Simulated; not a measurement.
Pulling on the Na1–Cl2 bond in NaCl (multiplicity 1 held). Energies count from the point at 2.363 Å.


U- levels take the lowest unrestricted solution at each point, which mixes spins at long bonds. Full CI gives the lowest state of the spin. Curves can end on different states.

Correlated levels freeze the cores.

Run with Gaussian orbitals.

Q: Estimate the energy at R = 9.452 Å that U-HF/6-31G returns for this input.

A: 66.9 kcal/mol

Q: Estimate the energy at R = 9.452 Å that FCI/6-31G returns for this input.

A: 79.8 kcal/mol

Q: What is the computed energy at R = 9.452 Å (U-SCS-MP2/6-31G)?

A: 78.4 kcal/mol

Doubts at one or more of the structures used: a spin-contaminated determinant (U-HF/6-31G, U-SCS-MP2/6-31G).
